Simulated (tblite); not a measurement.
Species: 5-methyl-isothiazole, C₄H₅NS.
SMILES with atom numbers: `[CH3:1][c:2]1[cH:3][cH:4][n:5][s:6]1` (hydrogens: H7, H8, H9 on C1; H10 on C3; H11 on C4)

Computed with GFN2-xTB (tblite), gas phase: Langevin dynamics at 200 K from the optimised GFN2-xTB geometry, time step 0.5 fs, friction 0.01 fs⁻¹, 2000 steps.

Start geometry:
```
atom  x, y, z in Å
C1     -1.693    0.415    0.298
C2     -0.230    0.181    0.222
C3      0.490   -0.531   -0.697
C4      1.863   -0.492   -0.385
N5      2.192    0.189    0.678
S6      0.872    0.834    1.387
H7     -2.095    0.031    1.235
H8     -1.913    1.481    0.254
H9     -2.196   -0.083   -0.529
H10     0.070   -1.050   -1.538
H11     2.643   -0.972   -0.951
```

The statistics below take the 31 frames saved every 25 fs from 250 to 1000 fs; their kinetic temperature (all 3N coordinates) averages 214 K.

**Question.** Give the mean, spread and extremes of the bond lengths.

**Answer.** 
```csv
bond,start (Å),mean (Å),standard deviation (Å),shortest (Å),longest (Å)
C1–C2,1.484,1.483,0.021,1.437,1.527
C2–C3,1.367,1.373,0.015,1.351,1.402
C3–C4,1.408,1.407,0.015,1.376,1.432
C4–N5,1.305,1.307,0.015,1.284,1.342
N5–S6,1.631,1.639,0.039,1.559,1.731
C2–S6,1.730,1.732,0.028,1.682,1.805
C1–H7,1.089,1.092,0.021,1.047,1.133
C1–H8,1.090,1.092,0.027,1.039,1.165
C1–H9,1.088,1.095,0.032,1.042,1.154
C3–H10,1.074,1.077,0.025,1.022,1.119
C4–H11,1.077,1.080,0.021,1.053,1.131
```

**Question.** Give the same statistics for bond angles, one of each kind among heavy atoms.

**Answer.** 
```csv
angle,start (°),mean (°),standard deviation (°),smallest (°),largest (°)
C1–C2–C3,129.5,128.8,2.1,124.7,132.7
C1–C2–S6,122.3,122.8,2.0,119.5,126.7
C3–C2–S6,108.3,108.2,1.2,105.5,110.4
C2–C3–C4,110.5,110.5,2.4,105.3,116.3
C3–C4–N5,116.1,116.3,2.2,112.2,121.1
C4–N5–S6,110.9,110.5,1.8,106.9,113.5
C2–S6–N5,94.2,94.2,1.4,91.8,98.1
```

**Question.** How far does each atom move about its mean position (frames aligned on the start, all atoms weighted alike), and what rms force does it feel?

**Answer.** 
```tsv
atom	rms displacement (Å)	rms force (eV/Å)
C1	0.04	1.55
C2	0.07	1.11
C3	0.16	1.43
C4	0.06	1.44
N5	0.24	1.25
S6	0.37	1.34
H7	0.97	0.76
H8	0.97	0.89
H9	0.99	1.06
H10	0.37	0.92
H11	0.16	0.74
```

The displacements run from 0.04 to 0.99 Å, the largest at H9.

**Question.** How widely does the potential energy scatter, against a harmonic estimate?

**Answer.** Mean 0.22 eV above the start, standard deviation 0.069 eV, range 0.09 to 0.38 eV. For 27 classical harmonic modes at 200 K the canonical values are 27kT/2 = 0.23 eV and kT·√(27/2) = 0.063 eV.

The run is classical and short, so these are rough statistics of one trajectory.

What follows is the cost of the whole dynamics run. Time: 27 s of wall time; peak memory 0.18 GiB. Hardware: one thread of an Intel Xeon at 2.50 GHz, no GPU, on a shared host.
